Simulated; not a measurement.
Candidate structures of SiO2, relaxed level by level: SiO2 (model structure, started from the 3R-MoS2 type, R3m, No. 160, 3 atoms in the cell); quartz-high SiO2 (high-temperature phase); stishovite (SiO2); α-quartz (SiO2). Levels: PBEsol (PAW), r²SCAN (plane waves, PAW).

Problem. Rank the structures in energy at 0 K, level by level.

Solution. Lowest: PBEsol, α-quartz (SiO2); r²SCAN, α-quartz (SiO2). Energies above the lowest of these candidates, meV/atom:

```tsv
structure	PBEsol	r²SCAN
α-quartz (SiO2)	0	0
quartz-high SiO2 (high-temperature phase)	7	10
stishovite (SiO2)	68	143
SiO2 (model structure, started from the 3R-MoS2 type, R3m, No. 160, 3 atoms in the cell)	988	1177
```

Started from a measured cell: quartz-high SiO2 (high-temperature phase). Started from generated cells of their known structure types: α-quartz (quartz type); stishovite (rutile type).

Static-lattice energies; the two quartz forms have like cells and the same k mesh (12×12×6), so their small difference is not mesh noise. Other structures than these can lie lower.

Note: symmetry holds the high-temperature phase, quartz-high SiO2, in the static calculation, where it need not be a minimum.

A model structure was made by putting elements into a prototype or built by hand; it is no filed structure, need not be a known phase, and can be a saddle point held by its symmetry.
